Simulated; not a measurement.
Tl3Zn: from a trial structure to a relaxed crystal

Level of theory: DFT PBE, scalar-relativistic, plane waves, PAW. Cutoff 420 eV, Γ-centred k mesh, Gaussian smearing, no spin polarisation in the final step.

The start puts Tl3Zn on the AlF3 structure type (R-3c, No. 167), with Zn in place of Al, Tl in place of F, at a guessed volume.

```yaml
crystal:
  lattice:
    - [3.43081, 1.98078, 5.77365]
    - [-3.43081, 1.98078, 5.77365]
    - [0.00000, -3.96156, 5.77365]
  atoms:
    - { symbol: Zn, position: [0.50000, 0.50000, 0.50000] }
    - { symbol: Zn, position: [0.00000, 0.00000, 0.00000] }
    - { symbol: Tl, position: [0.17750, 0.32250, 0.75000] }
    - { symbol: Tl, position: [0.75000, 0.17750, 0.32250] }
    - { symbol: Tl, position: [0.32250, 0.75000, 0.17750] }
    - { symbol: Tl, position: [0.82250, 0.67750, 0.25000] }
    - { symbol: Tl, position: [0.25000, 0.82250, 0.67750] }
    - { symbol: Tl, position: [0.67750, 0.25000, 0.82250] }
```

Cell and atoms relax at zero pressure; the relaxation can't lower the symmetry of the start. After a coarse first stage the cell is made exact in the group found at 0.06 Å.

The zero of energy is the elements' standard structures at the same level; no fitted shifts are applied.

**Question.** Which crystal results?

**Answer.** It keeps R-3c (No. 167), but not the shape of the type it started on. Conventional cell: a = 6.675 Å, c = 18.840 Å. Around Zn lie 6 Tl at 2.85 Å; around Tl lie 2 Zn at 2.85 Å.

```
Zn Tl
1.0
     3.33766    1.92700    6.28006
    -3.33766    1.92700    6.28006
     0.00000   -3.85400    6.28006
Zn Tl
2 6
Direct
  0.50000 0.50000 0.50000
  0.00000 0.00000 0.00000
  0.04145 0.45855 0.75000
  0.75000 0.04145 0.45855
  0.45855 0.75000 0.04145
  0.95855 0.54145 0.25000
  0.25000 0.95855 0.54145
  0.54145 0.25000 0.95855
```

**Question.** What are its volume, energy, density and gap?

**Answer.** The volume per atom is 30.29 Å³, the density is 9.30 g/cm³ and the energy over the elements is 0.15 eV/atom. The gap on the 6×6×6 mesh is 0 eV (a metal).

The final run used a 6×6×6 mesh on its 8-atom cell and 0.10 eV smearing. For metals, differences of a few meV/atom aren't resolved. Spin–orbit coupling is left out. Symmetry constrained the relaxation, so the result can be a saddle point.

Cost: 3 runs of about 4.7 core-minutes in all, on Arm Neoverse V1 (shared hosts).